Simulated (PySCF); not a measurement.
A series of substituents X on one scaffold: NC-X. Gas-phase values, no solvent. One relaxed conformer stands for each flexible species; it need not be the lowest. Strings in code marks are SMILES.

The HOMO from two functionals at the same geometries (B3LYP-D3(BJ)/def2-TZVP), both in PySCF: PBE-D3(BJ)/def2-TZVP and B3LYP-D3(BJ)/def2-TZVP. B3LYP has the VWN-RPA correlation part, as in Gaussian. 

| species | B3LYP-D3(BJ)/def2-TZVP (eV) |
|---|---|
| X = methyl (`CC#N`) | -9.23 |
| X = hydroxy | -8.78 |
| X = silyl (`N#C[SiH3]`) | -9.61 |
| X = methylthio (`CSC#N`) | -7.44 |
| X = methylsulfinyl (`C[S@](=O)C#N`) | -7.79 |
| X = AlH2 (`N#[C][AlH2]`) | -9.05 |

Q: What does PBE-D3(BJ)/def2-TZVP give for each?

A: 
- X = methyl (`CC#N`): -8.11
- X = hydroxy: -7.55
- X = silyl (`N#C[SiH3]`): -8.53
- X = methylthio (`CSC#N`): -6.46
- X = methylsulfinyl (`C[S@](=O)C#N`): -6.60
- X = AlH2 (`N#[C][AlH2]`): -7.95
Over these rows, drawn at random from the members with no instability flagged (it was tested for open shells, ions and some series alone), PBE minus B3LYP-D3(BJ): mean +1.12 eV, from +0.98 eV to +1.23 eV.
